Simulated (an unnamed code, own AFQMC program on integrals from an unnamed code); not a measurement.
## Breaking Mg3–C2 in C$_{3}$H$_{8}$Mg, singlet

```xyz
12

C    -1.3488    1.5968    0.7897
C    -0.7213    0.2604    1.1974
Mg    0.5300   -0.6825   -0.2260
C     1.7745   -1.6260   -1.6307
H    -1.9844    1.5034   -0.1076
H    -1.9893    2.0312    1.5793
H    -0.5883    2.3607    0.5533
H    -0.1386    0.3951    2.1289
H    -1.5208   -0.4536    1.4743
H     2.4740   -0.9189   -2.1106
H     1.1991   -2.1034   -2.4432
H     2.3908   -2.4183   -1.1706
```

Products: CH₃Mg (doublet; Mg–CH3) and C$_{2}$H$_{5}$ (doublet; CH3–CH2), each relaxed with PBE0/def2-SVP like the molecule; electronic energies without zero-point terms. Determinants: RHF, UHF and UHF in that order.

Basis def2-TZVP. Noble-gas cores (and the filled d shells of Ga–Kr and In–Xe) are frozen. Integrals, coupled cluster, full CI and functionals: unnamed code; the random walks run on the same integrals in our own AFQMC program. ph-AFQMC/CISD is guided by a CISD state made of CCSD amplitudes; releasing the constraint for a short imaginary time cuts its bias at the price of noise, slowly where states lie close. ± is one standard error of the sampling. The errors of all members are added in quadrature.

No full CI on the walks' own integrals is used here. The released AFQMC energy serves as the reference, which it does only where one determinant dominates, the energy is flat over the last release times and near the phaseless one (40 meV or 2 meV an electron, half that with transition metals). On small molecules, where full CI could be run and the noise was under 10 meV, such values lay within 10 meV of it in 19 cases of 20, a flattering rate, since the rule was set on those same cases; what remains of the bias isn't in the error bar. Each member takes its own surest rung, up to full CI.

The best estimate is CCSD(T) at the basis-set limit (CBS: def2-TZVPP and def2-QZVPP, with their diffuse functions for anions and beside diffuse sets, CCSD(T) itself extrapolated) plus the step from CCSD(T) to AFQMC with the constraint released in def2-TZVP. Rows without CBS are in def2-TZVP; B2PLYP and the wave-function rows carry a basis error of their own. Core correlation and relativity beyond core potentials are missing, and ± holds the sampling alone.

Cautions: C₃H₈Mg (singlet): the released value is read at 0.99 1/Eh, later times being too noisy (meV from the phaseless value at times in 1/Eh: -16 ± 10 at 0.24, -31 ± 12 at 0.51, -27 ± 8 at 0.99, -11 ± 25 at 1.50); CH₃Mg (doublet): its ph-AFQMC/CISD value lies 15 ± 3 meV above CCSDT(Q).

Best estimate: 59.2 ± 0.2 kcal/mol.

| level | bond energy (kcal/mol) | error against the best estimate (kcal/mol) |
| --- | --- | --- |
| HF | 29.4 | -29.8 ± 0.2 |
| MP2 | 58.7 | -0.5 ± 0.2 |
| CCSD | 54.5 | -4.7 ± 0.2 |
| CCSD(T) | 56.5 | -2.7 ± 0.2 |
| ph-AFQMC/CISD | 56.9 ± 0.3 | -2.3 ± 0.3 |
| released AFQMC | 56.9 ± 0.2 | -2.3 |
| HF/CBS | 29.4 | -29.8 ± 0.2 |
| MP2/CBS | 61.4 | 2.2 ± 0.2 |
| CCSD(T)/CBS | 58.8 | -0.4 ± 0.2 |
| PBE | 54.3 | -5.0 ± 0.2 |
| r2SCAN | 50.9 | -8.3 ± 0.2 |
| PBE0 | 53.2 | -6.1 ± 0.2 |
| B3LYP | 52.4 | -6.8 ± 0.2 |
| wB97M-V | 60.0 | 0.8 ± 0.2 |
| B2PLYP | 54.9 | -4.3 ± 0.2 |

Correlation beyond CCSD(T) changes it by less than twice the noise. Going to the basis-set limit adds 2.3 kcal/mol at CCSD(T). The perturbative (T) step is worth +2.0 kcal/mol. The functionals spread over 9.2 kcal/mol; wB97M-V comes nearest and r2SCAN is 8.3 kcal/mol too low.

Best estimates are given only where the step beyond CCSD(T) is under 0.3 eV and no member's determinant is very poor (T1 over 0.05, or 0.07 for open shells, ⟨S²⟩ too high by 0.3, two states mixed), so the hardest cases are missing from such tables.

The functionals ran in a triple-zeta set and keep a basis error of their own, a few kJ/mol for each bond in atomization energies and more for double hybrids, so close places among them and the extrapolated levels can swap.

Each member of a difference takes its own highest rung, so a best estimate needn't equal the limit plus the step of one row. Released energies are given only where the last usable release times agree within the noise; a slower fall can still hide under it.

Run times, on AMD EPYC 7R13 (Zen 3), for example: PBE/def2-TZVP in the unnamed code (2 runs, 5 to 12 atoms), 1.3 to 6 s each on one thread; B3LYP/def2-TZVP in the unnamed code (2 runs, 5 to 12 atoms), 1.7 to 8 s each on one thread; B2PLYP/def2-TZVP in the unnamed code (2 runs, 5 to 12 atoms), 2.6 to 9.5 s each on one thread; r2SCAN/def2-TZVP in the unnamed code (2 runs, 5 to 12 atoms), 3 to 11 s each on one thread; CCSDT(Q)/def2-TZVP in the unnamed code (5 atoms), 10 s on one NVIDIA H100 GPU, with one thread. Each time covers all that its run computed. The hosts and some GPUs were shared, so the times are rough. The unnamed code was a development build.
